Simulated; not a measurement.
# H15N4O+: geometry at several levels, part 2 of 3

The task, for H15N4O+: geometry at several levels. Charge +1.

Gaussian bases. Earlier steps stand in the parts before.

**4. Relaxation, HF/6-31G***

input.yaml, as its differences from that of step 3:

```diff
@@ -25,3 +25,3 @@
 basis:
-  gaussian: { orbitals: STO-3G }
+  gaussian: { orbitals: "6-31G*" }
 hamiltonian:
```

The run is started by

```sh
dft run input.yaml --threads 4 --pin off --max-ram 10240MiB --backend cpu --events-out ev --progress --plain --runs-dir out
```

Output:

```text
Warning: RAYON_NUM_THREADS=4 ignored (pool sized by the plan → 4); use --threads N
The last accepted step is kept in <dir> (removed where the run ends without a failure and the disk answers)
Engine: dft, x86_64-unknown-linux-gnu
Functional definition: HF
  exchange = exact_x
  correlation = 0
1267 factors; integrals over basis functions are off by at most 4.0e-4 eV
mean field evaluation 1: about -8187.8471 eV, gradient 6.6e1 eV
mean field evaluation 2: about -8187.8981 eV, gradient 6.6e1 eV
mean field evaluation 4: about -8196.1015 eV, gradient 3.6e0 eV
mean field evaluation 8: about -8196.1469 eV, gradient 1.9e-4 eV
mean field -8196.14685045 eV, -301.2028412062 hartree, gradient 1.4e-5 eV, S^2 0.000000; 0 other end points of the search recorded, 0 dependent functions left out
the calculation of the forces begins
reference -8196.14685045 eV, -301.2028412062 hartree; 25, 25 occupied and 80, 80 virtual orbitals, 1267 factors
relax step   1: F+E_penalty+E_count = -8196.14685045 eV  Δ(F+E_penalty+E_count) = +0.000e0 eV  max|allowed force component| = 1.973e0 eV/Å  Δτ_max = 0.0000 Å  (31 SCF iters, accepted)
these checks for a lower state are left out or cut short: starts, cluster_reference, orbital_swaps, neighbouring_geometries, increment
1267 factors; integrals over basis functions are off by at most 3.8e-4 eV
mean field evaluation 16: about -8196.4267 eV, gradient 1.4e-3 eV
mean field -8196.42671775 eV, -301.2131261399 hartree, gradient 1.3e-5 eV, S^2 0.000000; 0 other end points of the search recorded, 0 dependent functions left out
the calculation of the forces begins
reference -8196.42671775 eV, -301.2131261399 hartree; 25, 25 occupied and 80, 80 virtual orbitals, 1267 factors
relax step   2: F+E_penalty+E_count = -8196.42671775 eV  Δ(F+E_penalty+E_count) = -2.799e-1 eV  max|allowed force component| = 2.425e0 eV/Å  Δτ_max = 0.1633 Å  (30 SCF iters, accepted)
these checks for a lower state are left out or cut short: starts, cluster_reference, orbital_swaps, neighbouring_geometries, increment
1267 factors; integrals over basis functions are off by at most 3.9e-4 eV
mean field -8196.26914678 eV, -301.2073355135 hartree, gradient 2.4e-5 eV, S^2 0.000000; 0 other end points of the search recorded, 0 dependent functions left out
the calculation of the forces begins
reference -8196.26914678 eV, -301.2073355135 hartree; 25, 25 occupied and 80, 80 virtual orbitals, 1267 factors
relax step   3: F+E_penalty+E_count = -8196.26914678 eV  Δ(F+E_penalty+E_count) = +1.576e-1 eV  max|allowed force component| = 4.193e0 eV/Å  Δτ_max = 0.1542 Å  (29 SCF iters, rejected (line search))
these checks for a lower state are left out or cut short: starts, cluster_reference, orbital_swaps, neighbouring_geometries, increment
1267 factors; integrals over basis functions are off by at most 3.7e-4 eV
mean field evaluation 32: about -8196.5183 eV, gradient 1.7e-5 eV
mean field -8196.51834415 eV, -301.2164933480 hartree, gradient 1.7e-5 eV, S^2 0.000000; 0 other end points of the search recorded, 0 dependent functions left out
the calculation of the forces begins
reference -8196.51834415 eV, -301.2164933480 hartree; 25, 25 occupied and 80, 80 virtual orbitals, 1267 factors
relax step   4: F+E_penalty+E_count = -8196.51834415 eV  Δ(F+E_penalty+E_count) = -9.163e-2 eV  max|allowed force component| = 3.294e-1 eV/Å  Δτ_max = 0.0323 Å  (30 SCF iters, accepted)
these checks for a lower state are left out or cut short: starts, cluster_reference, orbital_swaps, neighbouring_geometries, increment
1267 factors; integrals over basis functions are off by at most 3.7e-4 eV
mean field -8196.52013586 eV, -301.2165591918 hartree, gradient 1.7e-5 eV, S^2 0.000000; 0 other end points of the search recorded, 0 dependent functions left out
the calculation of the forces begins
reference -8196.52013586 eV, -301.2165591918 hartree; 25, 25 occupied and 80, 80 virtual orbitals, 1267 factors
relax step   5: F+E_penalty+E_count = -8196.52013586 eV  Δ(F+E_penalty+E_count) = -1.792e-3 eV  max|allowed force component| = 1.647e-2 eV/Å  Δτ_max = 0.0294 Å  (30 SCF iters, accepted)
these checks for a lower state are left out or cut short: starts, cluster_reference, orbital_swaps, neighbouring_geometries, increment
1267 factors; integrals over basis functions are off by at most 3.7e-4 eV
mean field -8196.52022272 eV, -301.2165623840 hartree, gradient 1.1e-5 eV, S^2 0.000000; 0 other end points of the search recorded, 0 dependent functions left out
the calculation of the forces begins
reference -8196.52022272 eV, -301.2165623840 hartree; 25, 25 occupied and 80, 80 virtual orbitals, 1267 factors
relax step   6: F+E_penalty+E_count = -8196.52022272 eV  Δ(F+E_penalty+E_count) = -8.686e-5 eV  max|allowed force component| = 1.402e-2 eV/Å  Δτ_max = 0.0195 Å  (24 SCF iters, accepted)
these checks for a lower state are left out or cut short: starts, cluster_reference, orbital_swaps, neighbouring_geometries, increment
1267 factors; integrals over basis functions are off by at most 3.7e-4 eV
mean field -8196.52029039 eV, -301.2165648708 hartree, gradient 1.7e-5 eV, S^2 0.000000; 0 other end points of the search recorded, 0 dependent functions left out
the calculation of the forces begins
reference -8196.52029039 eV, -301.2165648708 hartree; 25, 25 occupied and 80, 80 virtual orbitals, 1267 factors
relax step   7: F+E_penalty+E_count = -8196.52029039 eV  Δ(F+E_penalty+E_count) = -6.767e-5 eV  max|allowed force component| = 2.287e-2 eV/Å  Δτ_max = 0.0261 Å  (31 SCF iters, accepted)
these checks for a lower state are left out or cut short: starts, cluster_reference, orbital_swaps, neighbouring_geometries, increment
1267 factors; integrals over basis functions are off by at most 3.7e-4 eV
mean field -8196.52032753 eV, -301.2165662357 hartree, gradient 1.7e-5 eV, S^2 0.000000; 0 other end points of the search recorded, 0 dependent functions left out
the calculation of the forces begins
reference -8196.52032753 eV, -301.2165662357 hartree; 25, 25 occupied and 80, 80 virtual orbitals, 1267 factors
relax step   8: F+E_penalty+E_count = -8196.52032753 eV  Δ(F+E_penalty+E_count) = -3.714e-5 eV  max|allowed force component| = 6.133e-2 eV/Å  Δτ_max = 0.0235 Å  (32 SCF iters, accepted)
these checks for a lower state are left out or cut short: starts, cluster_reference, orbital_swaps, neighbouring_geometries, increment
1267 factors; integrals over basis functions are off by at most 3.7e-4 eV
mean field evaluation 64: about -8196.5204 eV, gradient 1.1e-5 eV
mean field -8196.52037712 eV, -301.2165680582 hartree, gradient 1.1e-5 eV, S^2 0.000000; 0 other end points of the search recorded, 0 dependent functions left out
the calculation of the forces begins
reference -8196.52037712 eV, -301.2165680582 hartree; 25, 25 occupied and 80, 80 virtual orbitals, 1267 factors
relax step   9: F+E_penalty+E_count = -8196.52037712 eV  Δ(F+E_penalty+E_count) = -4.959e-5 eV  max|allowed force component| = 3.257e-2 eV/Å  Δτ_max = 0.0183 Å  (24 SCF iters, accepted)
these checks for a lower state are left out or cut short: starts, cluster_reference, orbital_swaps, neighbouring_geometries, increment
1267 factors; integrals over basis functions are off by at most 3.7e-4 eV
mean field -8196.52041101 eV, -301.2165693037 hartree, gradient 5.4e-6 eV, S^2 0.000000; 0 other end points of the search recorded, 0 dependent functions left out
the calculation of the forces begins
reference -8196.52041101 eV, -301.2165693037 hartree; 25, 25 occupied and 80, 80 virtual orbitals, 1267 factors
relax step  10: F+E_penalty+E_count = -8196.52041101 eV  Δ(F+E_penalty+E_count) = -3.389e-5 eV  max|allowed force component| = 2.227e-2 eV/Å  Δτ_max = 0.0134 Å  (24 SCF iters, accepted)
these checks for a lower state are left out or cut short: starts, cluster_reference, orbital_swaps, neighbouring_geometries, increment
1267 factors; integrals over basis functions are off by at most 3.7e-4 eV
mean field -8196.52044271 eV, -301.2165704684 hartree, gradient 1.7e-5 eV, S^2 0.000000; 0 other end points of the search recorded, 0 dependent functions left out
the calculation of the forces begins
reference -8196.52044271 eV, -301.2165704684 hartree; 25, 25 occupied and 80, 80 virtual orbitals, 1267 factors
relax step  11: F+E_penalty+E_count = -8196.52044271 eV  Δ(F+E_penalty+E_count) = -3.169e-5 eV  max|allowed force component| = 2.095e-2 eV/Å  Δτ_max = 0.0210 Å  (32 SCF iters, accepted)
these checks for a lower state are left out or cut short: starts, cluster_reference, orbital_swaps, neighbouring_geometries, increment
1267 factors; integrals over basis functions are off by at most 3.7e-4 eV
mean field -8196.52045684 eV, -301.2165709879 hartree, gradient 1.7e-5 eV, S^2 0.000000; 0 other end points of the search recorded, 0 dependent functions left out
the calculation of the forces begins
reference -8196.52045684 eV, -301.2165709879 hartree; 25, 25 occupied and 80, 80 virtual orbitals, 1267 factors
relax step  12: F+E_penalty+E_count = -8196.52045684 eV  Δ(F+E_penalty+E_count) = -1.414e-5 eV  max|allowed force component| = 2.543e-2 eV/Å  Δτ_max = 0.0174 Å  (32 SCF iters, accepted)
these checks for a lower state are left out or cut short: starts, cluster_reference, orbital_swaps, neighbouring_geometries, increment
1267 factors; integrals over basis functions are off by at most 3.7e-4 eV
mean field -8196.52048292 eV, -301.2165719461 hartree, gradient 1.7e-5 eV, S^2 0.000000; 0 other end points of the search recorded, 0 dependent functions left out
the calculation of the forces begins
reference -8196.52048292 eV, -301.2165719461 hartree; 25, 25 occupied and 80, 80 virtual orbitals, 1267 factors
relax step  13: F+E_penalty+E_count = -8196.52048292 eV  Δ(F+E_penalty+E_count) = -2.607e-5 eV  max|allowed force component| = 1.381e-2 eV/Å  Δτ_max = 0.0065 Å  (23 SCF iters, accepted)
these checks for a lower state are left out or cut short: starts, cluster_reference, orbital_swaps, neighbouring_geometries, increment
1267 factors; integrals over basis functions are off by at most 3.7e-4 eV
mean field evaluation 96: about -8196.5205 eV, gradient 1.0e-3 eV
mean field -8196.52050432 eV, -301.2165727326 hartree, gradient 1.7e-5 eV, S^2 0.000000; 0 other end points of the search recorded, 0 dependent functions left out
the calculation of the forces begins
reference -8196.52050432 eV, -301.2165727326 hartree; 25, 25 occupied and 80, 80 virtual orbitals, 1267 factors
relax step  14: F+E_penalty+E_count = -8196.52050432 eV  Δ(F+E_penalty+E_count) = -2.140e-5 eV  max|allowed force component| = 8.188e-3 eV/Å  Δτ_max = 0.0141 Å  (32 SCF iters, accepted)
these checks for a lower state are left out or cut short: starts, cluster_reference, orbital_swaps, neighbouring_geometries, increment
1267 factors; integrals over basis functions are off by at most 3.7e-4 eV
mean field -8196.52051809 eV, -301.2165732386 hartree, gradient 1.7e-5 eV, S^2 0.000000; 0 other end points of the search recorded, 0 dependent functions left out
the calculation of the forces begins
reference -8196.52051809 eV, -301.2165732386 hartree; 25, 25 occupied and 80, 80 virtual orbitals, 1267 factors
relax step  15: F+E_penalty+E_count = -8196.52051809 eV  Δ(F+E_penalty+E_count) = -1.377e-5 eV  max|allowed force component| = 2.398e-2 eV/Å  Δτ_max = 0.0240 Å  (30 SCF iters, accepted)
these checks for a lower state are left out or cut short: starts, cluster_reference, orbital_swaps, neighbouring_geometries, increment
1267 factors; integrals over basis functions are off by at most 3.7e-4 eV
mean field -8196.52052964 eV, -301.2165736632 hartree, gradient 6.3e-5 eV, S^2 0.000000; 0 other end points of the search recorded, 0 dependent functions left out
the calculation of the forces begins
reference -8196.52052964 eV, -301.2165736632 hartree; 25, 25 occupied and 80, 80 virtual orbitals, 1267 factors
relax step  16: F+E_penalty+E_count = -8196.52052964 eV  Δ(F+E_penalty+E_count) = -1.155e-5 eV  max|allowed force component| = 1.408e-2 eV/Å  Δτ_max = 0.0008 Å  (20 SCF iters, accepted)
these checks for a lower state are left out or cut short: starts, cluster_reference, orbital_swaps, neighbouring_geometries, increment
1267 factors; integrals over basis functions are off by at most 3.7e-4 eV
mean field -8196.52054263 eV, -301.2165741403 hartree, gradient 2.2e-5 eV, S^2 0.000000; 0 other end points of the search recorded, 0 dependent functions left out
the calculation of the forces begins
reference -8196.52054263 eV, -301.2165741403 hartree; 25, 25 occupied and 80, 80 virtual orbitals, 1267 factors
relax step  17: F+E_penalty+E_count = -8196.52054263 eV  Δ(F+E_penalty+E_count) = -1.298e-5 eV  max|allowed force component| = 4.484e-4 eV/Å  Δτ_max = 0.0048 Å  (23 SCF iters, accepted)
these checks for a lower state are left out or cut short: starts, cluster_reference, orbital_swaps, neighbouring_geometries, increment
1267 factors; integrals over basis functions are off by at most 3.7e-4 eV
mean field -8196.52055469 eV, -301.2165745838 hartree, gradient 5.8e-6 eV, S^2 0.000000; 0 other end points of the search recorded, 0 dependent functions left out
the calculation of the forces begins
reference -8196.52055469 eV, -301.2165745838 hartree; 25, 25 occupied and 80, 80 virtual orbitals, 1267 factors
relax step  18: F+E_penalty+E_count = -8196.52055469 eV  Δ(F+E_penalty+E_count) = -1.207e-5 eV  max|allowed force component| = 2.404e-3 eV/Å  Δτ_max = 0.0133 Å  (23 SCF iters, accepted)
these checks for a lower state are left out or cut short: starts, cluster_reference, orbital_swaps, neighbouring_geometries, increment
1267 factors; integrals over basis functions are off by at most 3.7e-4 eV
mean field evaluation 128: about -8196.5189 eV, gradient 2.0e-5 eV
mean field -8196.51887302 eV, -301.2165127833 hartree, gradient 2.0e-5 eV, S^2 0.000000; 0 other end points of the search recorded, 0 dependent functions left out
the calculation of the forces begins
reference -8196.51887302 eV, -301.2165127833 hartree; 25, 25 occupied and 80, 80 virtual orbitals, 1267 factors
relax step  19: F+E_penalty+E_count = -8196.51887302 eV  Δ(F+E_penalty+E_count) = +1.682e-3 eV  max|allowed force component| = 2.659e-1 eV/Å  Δτ_max = 0.0963 Å  (29 SCF iters, rejected (line search))
these checks for a lower state are left out or cut short: starts, cluster_reference, orbital_swaps, neighbouring_geometries, increment
1267 factors; integrals over basis functions are off by at most 3.7e-4 eV
mean field -8196.52056407 eV, -301.2165749285 hartree, gradient 4.0e-6 eV, S^2 0.000000; 0 other end points of the search recorded, 0 dependent functions left out
the calculation of the forces begins
reference -8196.52056407 eV, -301.2165749285 hartree; 25, 25 occupied and 80, 80 virtual orbitals, 1267 factors
relax step  20: F+E_penalty+E_count = -8196.52056407 eV  Δ(F+E_penalty+E_count) = -9.381e-6 eV  max|allowed force component| = 2.989e-3 eV/Å  Δτ_max = 0.0108 Å  (24 SCF iters, accepted)
these checks for a lower state are left out or cut short: starts, cluster_reference, orbital_swaps, neighbouring_geometries, increment
1267 factors; integrals over basis functions are off by at most 3.7e-4 eV
mean field -8196.52045683 eV, -301.2165709875 hartree, gradient 1.7e-5 eV, S^2 0.000000; 0 other end points of the search recorded, 0 dependent functions left out
the calculation of the forces begins
reference -8196.52045683 eV, -301.2165709875 hartree; 25, 25 occupied and 80, 80 virtual orbitals, 1267 factors
relax step  21: F+E_penalty+E_count = -8196.52045683 eV  Δ(F+E_penalty+E_count) = +1.072e-4 eV  max|allowed force component| = 6.853e-2 eV/Å  Δτ_max = 0.0526 Å  (31 SCF iters, rejected (line search))
these checks for a lower state are left out or cut short: starts, cluster_reference, orbital_swaps, neighbouring_geometries, increment
1267 factors; integrals over basis functions are off by at most 3.7e-4 eV
mean field -8196.52057247 eV, -301.2165752370 hartree, gradient 5.8e-6 eV, S^2 0.000000; 0 other end points of the search recorded, 0 dependent functions left out
the calculation of the forces begins
reference -8196.52057247 eV, -301.2165752370 hartree; 25, 25 occupied and 80, 80 virtual orbitals, 1267 factors
relax step  22: F+E_penalty+E_count = -8196.52057247 eV  Δ(F+E_penalty+E_count) = -8.395e-6 eV  max|allowed force component| = 4.560e-3 eV/Å  Δτ_max = 0.0120 Å  (23 SCF iters, accepted)
these checks for a lower state are left out or cut short: starts, cluster_reference, orbital_swaps, neighbouring_geometries, increment
1267 factors; integrals over basis functions are off by at most 3.7e-4 eV
mean field -8196.52050784 eV, -301.2165728619 hartree, gradient 1.7e-5 eV, S^2 0.000000; 0 other end points of the search recorded, 0 dependent functions left out
the calculation of the forces begins
reference -8196.52050784 eV, -301.2165728619 hartree; 25, 25 occupied and 80, 80 virtual orbitals, 1267 factors
relax step  23: F+E_penalty+E_count = -8196.52050784 eV  Δ(F+E_penalty+E_count) = +6.463e-5 eV  max|allowed force component| = 5.027e-2 eV/Å  Δτ_max = 0.0439 Å  (30 SCF iters, rejected (line search))
these checks for a lower state are left out or cut short: starts, cluster_reference, orbital_swaps, neighbouring_geometries, increment
1267 factors; integrals over basis functions are off by at most 3.7e-4 eV
mean field evaluation 160: about -8196.5206 eV, gradient 4.2e-6 eV
mean field -8196.52057928 eV, -301.2165754873 hartree, gradient 4.2e-6 eV, S^2 0.000000; 0 other end points of the search recorded, 0 dependent functions left out
the calculation of the forces begins
reference -8196.52057928 eV, -301.2165754873 hartree; 25, 25 occupied and 80, 80 virtual orbitals, 1267 factors
relax step  24: F+E_penalty+E_count = -8196.52057928 eV  Δ(F+E_penalty+E_count) = -6.810e-6 eV  max|allowed force component| = 2.795e-3 eV/Å  Δτ_max = 0.0118 Å  (24 SCF iters, accepted)
1267 factors; integrals over basis functions are off by at most 3.7e-4 eV
mean field -8196.52057928 eV, -301.2165754873 hartree, gradient 4.2e-6 eV, S^2 0.000000; 1 other end points of the search recorded, 0 dependent functions left out
the calculation of the forces begins
reference -8196.52057928 eV, -301.2165754873 hartree; 25, 25 occupied and 80, 80 virtual orbitals, 1267 factors
Total energy: -8196.52057928 eV, -301.2165754873 hartree
Atom 0 at    -2.277386    -0.595924    -1.865218 Å, force     0.000135    -0.000214     0.000184 eV/Å
Atom 1 at     2.543174    -1.203234    -1.071782 Å, force     0.000157    -0.000028     0.000397 eV/Å
Atom 2 at    -0.568356    -1.179172     2.708269 Å, force     0.000192     0.000075     0.000468 eV/Å
Atom 3 at     0.287302     2.899451     0.214111 Å, force     0.000023    -0.000854     0.000520 eV/Å
Atom 4 at    -0.000689    -0.029431    -0.002983 Å, force    -0.000454     0.000171     0.000071 eV/Å
Atom 5 at    -2.883668     0.200717    -1.950404 Å, force     0.000126     0.000006     0.000100 eV/Å
Atom 6 at    -1.973171    -0.819602    -2.796217 Å, force     0.000010     0.000038     0.000039 eV/Å
Atom 7 at    -2.856027    -1.360791    -1.566096 Å, force    -0.000048     0.000043    -0.000117 eV/Å
Atom 8 at     2.744582    -0.908395    -2.010881 Å, force    -0.000208     0.000072     0.000057 eV/Å
Atom 9 at     3.337801    -0.938728    -0.516725 Å, force     0.000176    -0.000042    -0.000151 eV/Å
Atom 10 at     2.532052    -2.207734    -1.088004 Å, force    -0.000025     0.000050     0.000032 eV/Å
Atom 11 at    -0.576897    -2.183843     2.710365 Å, force     0.000092     0.000774    -0.000026 eV/Å
Atom 12 at     0.119956    -0.901623     3.385543 Å, force    -0.000616    -0.000400    -0.000151 eV/Å
Atom 13 at    -1.457711    -0.888989     3.074725 Å, force     0.000526    -0.000265    -0.000284 eV/Å
Atom 14 at     0.770800     3.470300    -0.370185 Å, force    -0.001919     0.000566     0.002388 eV/Å
Atom 15 at    -0.075727     3.462737     0.886393 Å, force     0.002079     0.000316    -0.002795 eV/Å
Atom 16 at     0.866372    -0.434816    -0.372168 Å, force    -0.000055    -0.000031    -0.000236 eV/Å
Atom 17 at    -0.198034    -0.426093     0.922263 Å, force    -0.000158    -0.000286    -0.000351 eV/Å
Atom 18 at     0.106700     0.977392     0.078533 Å, force    -0.000120    -0.000338    -0.000238 eV/Å
Atom 19 at    -0.778122    -0.235182    -0.640318 Å, force     0.000085     0.000346     0.000092 eV/Å
Dipole moment:     0.006125     0.008949     0.005628 e Å
```

It took 50 s on 4 threads of Intel Xeon at 2.50GHz (Skylake/Cascade Lake), shared host; peak memory 0.23 GiB.

Relaxation path:

```csv
step,energy from step 1 (eV),largest force component (eV/Å)
1,0.0000,1.9732
2,-0.2799,2.4246
3,-0.1223,4.1927
4,-0.3715,0.3294
5,-0.3733,0.0165
6,-0.3734,0.0140
7,-0.3734,0.0229
8,-0.3735,0.0613
9,-0.3735,0.0326
10,-0.3736,0.0223
11,-0.3736,0.0209
12,-0.3736,0.0254
13,-0.3736,0.0138
14,-0.3737,0.0082
15,-0.3737,0.0240
16,-0.3737,0.0141
17,-0.3737,0.0004
18,-0.3737,0.0024
19,-0.3720,0.2659
20,-0.3737,0.0030
21,-0.3736,0.0685
22,-0.3737,0.0046
23,-0.3737,0.0503
24,-0.3737,0.0028
```

Step 1 is the start. Steps 3, 19, 21, 23 were tried and not accepted.

Before: Bond lengths (14 of 15 bonds, heavy atoms first): N1–H6 1.031 Å, N1–H7 1.030 Å, N1–H8 1.030 Å, N2–H9 1.031 Å, N2–H10 1.031 Å, N2–H11 1.031 Å, N3–H12 1.030 Å, N3–H13 1.031 Å, N3–H14 1.030 Å, O4–H15 0.974 Å, O4–H16 0.974 Å, N5–H17 1.069 Å, N5–H18 1.069 Å, N5–H19 1.047 Å. Angles (14 of 16 angles, heavy atoms first): H6–N1–H7 105.1°, H6–N1–H8 105.2°, H7–N1–H8 105.2°, H9–N2–H10 105.1°, H9–N2–H11 105.1°, H10–N2–H11 105.1°, H12–N3–H13 105.1°, H12–N3–H14 105.1°, H13–N3–H14 105.1°, H15–O4–H16 103.8°, H17–N5–H18 109.7°, H17–N5–H19 109.4°, H17–N5–H20 109.9°, H18–N5–H19 109.1°.

After: Bond lengths (14 of 15 bonds, heavy atoms first): N1–H6 1.005 Å, N1–H7 1.005 Å, N1–H8 1.005 Å, N2–H9 1.005 Å, N2–H10 1.005 Å, N2–H11 1.005 Å, N3–H12 1.005 Å, N3–H13 1.005 Å, N3–H14 1.005 Å, O4–H15 0.949 Å, O4–H16 0.949 Å, N5–H17 1.026 Å, N5–H18 1.026 Å, N5–H19 1.016 Å. Angles (14 of 16 angles, heavy atoms first): H6–N1–H7 106.3°, H6–N1–H8 106.3°, H7–N1–H8 106.3°, H9–N2–H10 106.3°, H9–N2–H11 106.3°, H10–N2–H11 106.3°, H12–N3–H13 106.3°, H12–N3–H14 106.3°, H13–N3–H14 106.3°, H15–O4–H16 105.9°, H17–N5–H18 109.5°, H17–N5–H19 109.3°, H17–N5–H20 109.7°, H18–N5–H19 109.3°.

(Continued in part 3 of 3.)
